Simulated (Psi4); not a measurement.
# BF2 (SMILES F[B]F): UPBE/6-311+G(d,p) (sweep point 4)

Aim: the vertical doublet–quartet gap of BF2 at UPBE/6-311+G** (sweep point 4), from 2 runs. 

Program for the calculation: Psi4 1.11.

4 further runs of the same task are left out: 4 set aside as unsound or not needed.

## 1. The molecule

The species is BF2 (3 atoms), meant as a doublet with charge 0. As SMILES, `F[B]F`. The shape is that of a PBE0-D4/def2-TZVP optimisation.

Bond lengths: F1–B2 1.306 Å, B2–F3 1.306 Å. Angles: F1–B2–F3 121.1°.

## 2. A single-point energy at UPBE/6-311+G(d,p) (sweep point 4)

Input file bf2.in:

```
memory 1600 mb

molecule {
  0 2
  F      0.96961847    -1.97344099     0.30235618
  B      0.52723359     0.45447913     0.34260735
  F     -1.51726111     1.39631863    -0.67009688
  units bohr
  symmetry c1
}

set {
  basis 6-311+G**
  reference uks
  puream true
  scf_type pk
  dft_radial_points 50
  dft_spherical_points 194
  maxiter 150
}

result = energy('pbe')
print_variables()
```

Started as:

```bash
$ psi4 bf2.in bf2.out -n 1
```

bf2.out:

```text
[...]
  Running in c1 symmetry.
[...]
  Nuclear repulsion =   55.302284354231006
[...]
  Multiplicity = 2
[...]
  Nalpha       = 12
  Nbeta        = 11
[...]
    Number of basis functions: 66
[...]
   @UKS iter   1:  -224.32695654500910   -3.12519e-01   8.02000e-03 ADIIS/DIIS
[...]
   @UKS iter   9:  -224.40929107164780   -2.07473e-09   8.52768e-08 DIIS
[...]
   @S^2 Observed:                7.519604063E-01
[...]
    Orbital Energies [Eh]
    ---------------------
    Alpha Occupied:
       1A    -24.304395     2A    -24.304380     3A     -6.648331
       4A     -1.174476     5A     -1.149687     6A     -0.548651
       7A     -0.510534     8A     -0.465478     9A     -0.460587
      10A     -0.412406    11A     -0.396254    12A     -0.216671
    Alpha Virtual:
      13A     -0.073402    14A      0.002602    15A      0.021062
      16A      0.024165    17A      0.035432    18A      0.153066
      19A      0.168340    20A      0.204514    21A      0.206131
      22A      0.214715    23A      0.231828    24A      0.237664
      25A      0.294931    26A      0.299753    27A      0.320828
[...]
  @UKS Final Energy:  -224.40929107164780
   => Energetics <=
    Nuclear Repulsion Energy =             55.3022843542310056
    One-Electron Energy =                -420.8482682644621491
    Two-Electron Energy =                 165.8969329389220491
    DFT Exchange-Correlation Energy =     -24.7602401003387094
    Empirical Dispersion Energy =           0.0000000000000000
    VV10 Nonlocal Energy =                  0.0000000000000000
    Total Energy =                       -224.4092910716478002
[...]
 Multipole Moments:
 ------------------------------------------------------------------------------------
     Multipole            Electronic (a.u.)      Nuclear  (a.u.)        Total (a.u.)
 ------------------------------------------------------------------------------------
 L = 1.  Multiply by 2.5417464519 to convert [e a0] to [Debye]
 Dipole X            :          0.2162654           -0.1595680            0.0566974
 Dipole Y            :          0.1689266           -0.1247259            0.0442006
 Dipole Z            :          0.0000000           -0.0000000            0.0000000
 Magnitude           :                                                    0.0718908
[...]
```

Run time: 3.3 s. Hardware: 1 thread of Intel Xeon Platinum 8259CL at 2.50GHz (Skylake/Cascade Lake), shared host; peak memory 0.28 GiB.

## 3. The quartet at the same level

Input file bf2.inp:

```
memory 1600 mb

molecule m {
  0 4
  F      0.96961847    -1.97344099     0.30235618
  B      0.52723359     0.45447913     0.34260735
  F     -1.51726111     1.39631863    -0.67009688
  units bohr
  symmetry c1
}

set basis 6-311+G**
set reference uks
set puream true
set scf_type pk
set dft_radial_points 50
set dft_spherical_points 194
set maxiter 150

energy_value = energy("pbe")
print_variables()
```

Started as:

```bash
$ psi4 bf2.inp bf2.out -n 1
```

bf2.out:

```text
[...]
  Running in c1 symmetry.
[...]
  Nuclear repulsion =   55.302284354231006
[...]
  Multiplicity = 4
[...]
  Nalpha       = 13
  Nbeta        = 10
[...]
    Number of basis functions: 66
[...]
   @UKS iter   1:  -224.00847388804493    5.96406e-03   5.27586e-03 DIIS/ADIIS
[...]
   @UKS iter   9:  -224.07116135784278   -3.58099e-09   1.83565e-07 DIIS
[...]
   @S^2 Observed:                3.752943077E+00
[...]
    Orbital Energies [Eh]
    ---------------------
    Alpha Occupied:
       1A    -24.412763     2A    -24.412750     3A     -6.593889
       4A     -1.263873     5A     -1.241254     6A     -0.628714
       7A     -0.581180     8A     -0.560111     9A     -0.530044
      10A     -0.526064    11A     -0.488338    12A     -0.205299
      13A     -0.086387
    Alpha Virtual:
      14A     -0.016951    15A      0.008868    16A      0.024279
      17A      0.024588    18A      0.126733    19A      0.160958
      20A      0.171166    21A      0.178481    22A      0.198278
      23A      0.210672    24A      0.213767    25A      0.269889
[...]
  @UKS Final Energy:  -224.07116135784278
   => Energetics <=
    Nuclear Repulsion Energy =             55.3022843542310056
    One-Electron Energy =                -419.1947492577505727
    Two-Electron Energy =                 164.5129678783645204
    DFT Exchange-Correlation Energy =     -24.6916643326877363
    Empirical Dispersion Energy =           0.0000000000000000
    VV10 Nonlocal Energy =                  0.0000000000000000
    Total Energy =                       -224.0711613578427830
[...]
 Multipole Moments:
 ------------------------------------------------------------------------------------
     Multipole            Electronic (a.u.)      Nuclear  (a.u.)        Total (a.u.)
 ------------------------------------------------------------------------------------
 L = 1.  Multiply by 2.5417464519 to convert [e a0] to [Debye]
 Dipole X            :         -0.4073788           -0.1595680           -0.5669468
 Dipole Y            :         -0.3184296           -0.1247259           -0.4431555
 Dipole Z            :         -0.0000000           -0.0000000           -0.0000000
 Magnitude           :                                                    0.7195939
[...]
```

Run time: 3.3 s. Hardware: 1 thread of Intel Xeon Platinum 8259CL at 2.50GHz (Skylake/Cascade Lake), shared host; peak memory 0.28 GiB.

## 4. Outcome

Level: UPBE/6-311+G** (sweep point 4).

| quantity | value |
| --- | --- |
| doublet: total energy | -224.40929 Eh |
| doublet: dipole moment | 0.18 D |
| doublet: HOMO energy (highest over α and β) | -5.90 eV |
| doublet: LUMO energy (lowest over α and β) | -3.37 eV |
| doublet: ⟨S²⟩ | 0.752 |
| quartet: total energy | -224.07116 Eh |
| quartet: dipole moment | 1.83 D |
| quartet: HOMO energy (highest over α and β) | -2.35 eV |
| quartet: ⟨S²⟩ | 3.753 |
| vertical energy of the quartet above the doublet | 9.201 eV |

**Reading.** At this shape the quartet lies 9.20 eV (212 kcal/mol) above the doublet.
